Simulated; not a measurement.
System: rock-salt MgSe. Method: r²SCANh (plane waves, PAW).

Run with plane-wave cutoff 600 eV, 8×8×8 k mesh, finite displacements, scalar-relativistic PAW data made under PBE.

Cell (relaxed at this level):

```yaml
crystal:
  lattice:
    - [0.00000, 2.73192, 2.73192]
    - [2.73192, 0.00000, 2.73192]
    - [2.73192, 2.73192, 0.00000]
  atoms:
    - { symbol: Mg, position: [0.00000, 0.00000, 0.00000] }
    - { symbol: Se, position: [0.50000, 0.50000, 0.50000] }
```

### Question
What does this level give for the TO(Γ) frequency?

### Answer

* **TO(Γ) frequency**: 184 cm⁻¹

The result took very roughly 70 core-minutes.
